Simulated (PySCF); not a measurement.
Checking a proposed structure

A compound C6H6N2 gives the data below (simulated from a calculation) and was assigned the structure `N#CC/C=C/CC#N`.

¹³C{¹H} NMR (computed): δ 160.7 (CH2), 119.9 (C), 83.3 (C), 81.0 (CH), 57.9 (C), 32.8 (CH3).

¹H NMR (400 MHz, computed): δ 7.95 (d, J = 16.2 Hz, 1H), 7.54 (d, J = 16.2 Hz, 1H), 2.46 (s, 1H), 1.78 (s, 3H).

[PySCF 2.14.0 with density-fitted response routines: PBE0/pcSseg-1 with gauge-including orbitals; J couplings at B3LYP/pcJ-1 (spin–dipole term only in couplings to heteroatoms); coordinates at the PBE0-D3(BJ)/def2-SVP level; equivalent nuclei averaged; one conformer; no relativistic terms; no solvent]

References, each an isolated molecule treated in the same way: ¹H and ¹³C against TMS.

Problem. Compare with the shifts computed for the proposed structure, pairing carbons in order of shift.

Solution. Atom-mapped SMILES (the numbers label the heavy atoms): `[N:1]#[C:2][CH2:3]/[CH:4]=[CH:5]/[CH2:6][C:7]#[N:8]`. Each H is labelled by its parent atom.

```csv
atom,computed for proposal,given list,difference
C4,134.7,160.7,-26.0
C5,134.7,119.9,+14.8
C2,120.7,83.3,+37.4
C7,120.7,81.0,+39.7
C3,23.1,57.9,-34.8
C6,23.1,32.8,-9.7
```

The rms difference is 29.4 ppm and the largest +39.7 ppm at C7 (nitrile carbon). The proposal also would give 3 carbon signals, not 6. The carbon types in order of shift don't match either: CH, CH, C, C, CH2, CH2 for the proposal against CH2, C, C, CH, C, CH3 in the data. The proposal doesn't fit.

Problem. Which isomer fits?

Solution. SMILES C(#C)[C@](C)(C#N)N=C.

Carbon types of the structure: 3 × C, 1 × CH, 1 × CH2, 1 × CH3, which accounts for all hydrogens. δC 160.7: C=N carbon. δC 119.9: nitrile carbon; C≡N carbons fall here, among the sp2 signals but without a proton. δC 83.3: alkyne carbon; sp carbons lie upfield of alkene carbons because the cylindrical π system leaves one tensor component strongly shielded. δC 81.0: terminal alkyne carbon; the triple bond shields along its axis, which puts it between sp3 and sp2 carbons. The protons at 7.95 and 7.54 share a coupling of 16.2 Hz (geminal).

Other isomers checked: c1cc2[nH]ccc2[nH]1 (rms 39.3 ppm); C=Nc1ccccn1 (rms 64.6 ppm).

The shifts were computed for this structure.

Multiplet labels drop couplings under 1 Hz and merge nearly equal ones. Shifts are as computed. Against solution values, carbons near 30 ppm lie about +2 ppm off and those near 130 ppm about +5 ppm. Of 1211 compounds with measured shifts, 218 miss one by over three times the rms of a fit or turn the order of signals round; such compounds aren't used in these exercises.

Wall-clock times with 14 atoms in the input: PBE0/pcSseg-1 NMR shielding (4 runs), 16 to 35 s each; B3LYP/pcJ-1 indirect spin-spin coupling, 2 min. They ran on one thread (processor not recorded). This isn't a like-for-like benchmark.
